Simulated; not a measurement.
Input (CCSD(T)/def2-SVPD):

Input:
```yaml
crystal:
  periodic: [false, false, false]
  atoms:
    - {symbol: N, position_ang: [-0.00000000, -0.00000000, -0.67553048]}
    - {symbol: O, position_ang: [0.00000000, 0.00000000, 0.59108917]}
basis:
  gaussian:
    orbitals: def2-SVPD
total_charge: -1
magnetization: {spin_polarized: true, initial_magnetization: 2}
correlation: {method: ccsd_t, electrons: outside_noble_gas}
```

Output:

```
WARN dft: RAYON_NUM_THREADS=1 ignored (pool sized by the plan → 1); use --threads N
Functional definition: HF
integrals: 0.02 GiB planned
419 factors; integrals over basis functions are off by at most 9.1e-4 eV
mean field: 0.07 GiB planned
mean field evaluation 1: about -3511.4184 eV, gradient 2.3e1 eV
mean field evaluation 2: about -3511.4270 eV, gradient 2.3e1 eV
mean field evaluation 4: about -3513.8333 eV, gradient 3.0e0 eV
mean field evaluation 8: about -3513.9562 eV, gradient 1.6e-1 eV
mean field evaluation 16: about -3513.8266 eV, gradient 3.0e0 eV
mean field -3513.95821912 eV, -129.1355827061 hartree, gradient 7.0e-6 eV, S^2 2.054318; 0 other end points of the search recorded, 0 dependent functions left out
2 core orbitals not correlated
reference -3513.95821912 eV, -129.1355827061 hartree; 7, 5 occupied and 34, 36 virtual orbitals, 419 factors
second order -8.91991439 eV of doubles, -0.00000000 eV of singles
coupled cluster: 0.10 GiB planned
cycle   1  -8.83994162 eV  change    8.0e-2 eV  update   9.5e-2
cycle   2  -9.15746964 eV  change   -3.2e-1 eV  update   3.1e-2
cycle   3  -9.26698736 eV  change   -1.1e-1 eV  update   2.1e-2
cycle   4  -9.26213821 eV  change    4.8e-3 eV  update   6.6e-3
cycle   5  -9.26200719 eV  change    1.3e-4 eV  update   2.7e-3
cycle   6  -9.26271530 eV  change   -7.1e-4 eV  update   1.1e-3
cycle   7  -9.26280655 eV  change   -9.1e-5 eV  update   5.2e-4
cycle   8  -9.26288735 eV  change   -8.1e-5 eV  update   3.2e-4
cycle   9  -9.26285844 eV  change    2.9e-5 eV  update   1.1e-4
cycle  10  -9.26284344 eV  change    1.5e-5 eV  update   4.0e-5
cycle  11  -9.26286843 eV  change   -2.5e-5 eV  update   1.2e-5
cycle  12  -9.26286590 eV  change    2.5e-6 eV  update   3.3e-6
perturbative correction -0.32681957 eV, -0.0120103977 hartree
Total energy: -3523.54790459 eV, -129.4879971472 hartree
```
